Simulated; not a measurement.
```xyz
8

N    -1.1162   -0.7136    0.5860
C    -0.1427    0.1205    0.2376
N     0.2577    1.3192    0.3938
C     1.0489    0.4382   -0.4539
F     1.0021    0.6556   -1.8080
H    -1.1789   -1.6166    0.1547
H    -1.9284   -0.3543    1.0597
H     2.0576    0.1510   -0.1698
```

Total charge 0; spin multiplicity 1.

Task: List the r2SCAN/def2-TZVPP orbital energies in eV. (Best estimate.)

Result: the program gave: Occupied: -665.84, -386.91, -385.31, -276.00, -275.41, -31.51, -26.76, -24.66, -16.55, -16.05, -14.59, -13.27, -12.77, -11.13, -9.91, -9.65, -8.65, -6.80, -6.53. Lowest empty: -0.26, 0.59, 1.87, 2.68, 3.31, 3.51, 4.37, 4.84.
